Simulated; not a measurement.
One composition, many first guesses: CH4. Multiplicity 1 throughout.

The numbers are results of frozen-core CCSD(T)/def2-TZVP, restricted as run, not measurements.

```json
[
 {"": "A", "start": "square planar", "first stationary point": "saddle of order 4 (D4h; square planar; against the end: sorted bond angles differing by up to 71°)", "final structure": "same bonds, tetrahedral", "point group": "Td", "ΔE (kcal/mol)": "0.0"},
 {"": "B", "start": "seesaw", "first stationary point": "minimum", "final structure": "same bonds, tetrahedral", "point group": "Td", "ΔE (kcal/mol)": "0.0"},
 {"": "C", "start": "tetrahedral", "first stationary point": "minimum", "final structure": "same bonds, tetrahedral", "point group": "Td", "ΔE (kcal/mol)": "0.0"},
 {"": "D", "start": "trigonal monopyramidal", "first stationary point": "minimum", "final structure": "same bonds, tetrahedral", "point group": "Td", "ΔE (kcal/mol)": "0.0"},
 {"": "E", "start": "square pyramidal with the centre at the apex", "first stationary point": "saddle of order 3 (C4v; four-coordinate with largest angles of 111° and 111°; against the end: C–H 1.14 against 1.09 Å; sorted bond angles differing by up to 38°)", "final structure": "same bonds, tetrahedral", "point group": "Td", "ΔE (kcal/mol)": "0.0"}
]
```

A symmetric start tends to keep its symmetry and may stop on a saddle point; such points were followed down their imaginary modes. ΔE is the electronic energy of the final structure above the lowest one found. Bonds are judged by distance (1.2 times the sum of covalent radii, 1.32 for bridging hydrogen, 1.5 where pieces are held stiffly; atoms across a flat four-ring of two O, N, S or halogen bridges, and doubly bridged s-block atoms, are not joined). These are local relaxations, not a global search.
